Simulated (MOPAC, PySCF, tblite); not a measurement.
Dissociation curve of SMILES CC. The C1–C5 bond (C1 also carries H, H, H; C5 carries H, H, H) is stretched with both fragments frozen at the PBE0/def2-TZVP optimised geometry.

Methods: GFN2-xTB, 300 K electronic temperature (tblite); UMP2/6-31G* = unrestricted MP2 (frozen core)/6-31G*, spherical d in PySCF 2.14.0; PM7, restricted, heats of formation (MOPAC); UCCSD(T) = CCSD(T) on UHF/cc-pVDZ, 2 core orbitals frozen in PySCF.

Energies relative to the lowest point of each curve near equilibrium, in eV; the last columns give the difference from UCCSD(T):

| R / Å | GFN2-xTB | UMP2/6-31G* | PM7 | UCCSD(T) | GFN2-xTB − UCCSD(T) | UMP2/6-31G* − UCCSD(T) | PM7 − UCCSD(T) |
|---|---|---|---|---|---|---|---|
| 1.20 | 2.807 | 2.975 | 4.202 | 3.104 | -0.297 | -0.128 | 1.098 |
| 1.30 | 1.076 | 1.171 | 1.551 | 1.250 | -0.174 | -0.079 | 0.300 |
| 1.36 | 0.501 | 0.563 | 0.693 | 0.618 | -0.116 | -0.055 | 0.076 |
| 1.42 | 0.169 | 0.204 | 0.250 | 0.237 | -0.068 | -0.033 | 0.013 |
| 1.46 | 0.053 | 0.073 | 0.089 | 0.092 | -0.039 | -0.019 | -0.004 |
| 1.52 | 0.000 | 0.000 | 0.000 | 0.000 | 0.000 | 0.000 | 0.000 |
| 1.57 | 0.044 | 0.028 | 0.033 | 0.013 | 0.031 | 0.016 | 0.020 |
| 1.59 | 0.080 | 0.058 | 0.067 | 0.036 | 0.044 | 0.022 | 0.031 |
| 1.67 | 0.305 | 0.256 | 0.294 | 0.208 | 0.096 | 0.047 | 0.086 |
| 1.75 | 0.626 | 0.545 | 0.622 | 0.471 | 0.155 | 0.074 | 0.151 |
| 1.87 | 1.214 | 1.077 | 1.226 | 0.956 | 0.257 | 0.120 | 0.270 |
| 2.05 | 2.178 | 1.950 | 2.264 | 1.745 | 0.433 | 0.205 | 0.519 |
| 2.30 | 3.448 | 3.650 | 3.755 | 2.808 | 0.640 | 0.841 | 0.947 |
| 2.52 | 4.365 | 4.372 | 4.912 | 3.593 | 0.771 | 0.779 | 1.319 |
| 2.75 | 5.090 | 4.715 | 5.867 | 4.202 | 0.888 | 0.514 | 1.666 |
| 3.04 | 5.700 | 4.901 | 6.730 | 4.591 | 1.109 | 0.309 | 2.138 |
| 3.36 | 6.082 | 4.980 | 7.361 | 4.734 | 1.348 | 0.246 | 2.627 |
| 3.70 | 6.274 | 5.013 | 7.799 | 4.780 | 1.494 | 0.233 | 3.019 |
| 4.10 | 6.341 | 5.029 | 8.139 | 4.798 | 1.543 | 0.231 | 3.341 |
| 4.59 | 6.352 | 5.036 | 8.422 | 4.806 | 1.546 | 0.230 | 3.616 |
| 5.35 | 6.354 | 5.037 | 8.718 | 4.809 | 1.545 | 0.229 | 3.909 |

GFN2-xTB is furthest from UCCSD(T) at 4.59 (1.546 eV, above); its mean absolute difference over the points is 0.600 eV.

UMP2/6-31G* is furthest from UCCSD(T) at 2.30 (0.841 eV, above); its mean absolute difference over the points is 0.210 eV.

PM7 is furthest from UCCSD(T) at 5.35 (3.909 eV, above); its mean absolute difference over the points is 1.198 eV.

The unrestricted determinant behind UMP2/6-31G*, UCCSD(T) is spin-contaminated at 2.30 to 5.35 Å (<S²> up to 1.0, against 0.00 for a pure singlet). The restricted form behind PM7 keeps the bonding electrons paired and can't separate into open-shell fragments.
